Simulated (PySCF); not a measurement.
## Partners of formaldehyde

Gas-phase complexes of formaldehyde, each in one structure from a short search with a few starts, optimised by PBE0-D3(BJ)/def2-SVPD or PBE0-D3(BJ)/def2-TZVPD; other ways of binding may lie lower. Energies in kcal/mol, CCSD(T) at its estimated basis limit, counterpoise-corrected (PySCF): interaction is complex less parts frozen as they stand in it. Contacts are written partner···formaldehyde; electrostatic, Pauli and orbital are terms of the uncorrected MP2 energy, whose rest is dispersion or correlation. The CCSD(T) estimate is Hartree-Fock/aug-cc-pVQZ, plus the MP2 correlation part extrapolated as X⁻³ from aug-cc-pVTZ and aug-cc-pVQZ, plus CCSD(T) less MP2 in aug-cc-pVDZ; noble-gas cores are frozen. It isn't the exact limit.

1 other partner is left out, for which the search missed the form known or expected to bind best.

Frequency runs check only 2 of the 5 structures; these show no clear imaginary mode. 2 further partners within 0.25 kcal/mol of a listed one are not ranked.

**Question.** Order these partners of formaldehyde by interaction energy, strongest first: chlorine, methanol, methane, hydrogen chloride, carbon disulfide.

**Answer.** hydrogen chloride (-5.6), methanol (-5.3), chlorine (-3.0), carbon disulfide (-1.5), methane (-0.8).
```json
{"partner": "hydrogen chloride", "contact": "H···O", "distance (Å)": "1.81", "interaction": "-5.6", "electrostatic": "-11.5", "Pauli": "14.2", "orbital": "-5.8"}
{"partner": "methanol", "contact": "H···O", "distance (Å)": "1.95", "interaction": "-5.3", "electrostatic": "-8.7", "Pauli": "7.9", "orbital": "-2.6"}
{"partner": "chlorine", "contact": "Cl···O", "distance (Å)": "2.66", "interaction": "-3.0", "electrostatic": "-6.5", "Pauli": "9.2", "orbital": "-2.6"}
{"partner": "carbon disulfide", "contact": "S···H", "distance (Å)": "2.94", "interaction": "-1.5", "electrostatic": "-1.6", "Pauli": "3.6", "orbital": "-0.9"}
{"partner": "methane", "contact": "C···C", "distance (Å)": "3.56", "interaction": "-0.8", "electrostatic": "-0.4", "Pauli": "0.7", "orbital": "-0.2"}
```

Run times: 9 timed runs behind this (inputs of 6 to 10 atoms) needed 67 s to 10 min of wall time each (median 4.1 min), on one thread of various AMD EPYC, Arm Neoverse and Intel Xeon processors. The hosts were shared with other jobs.
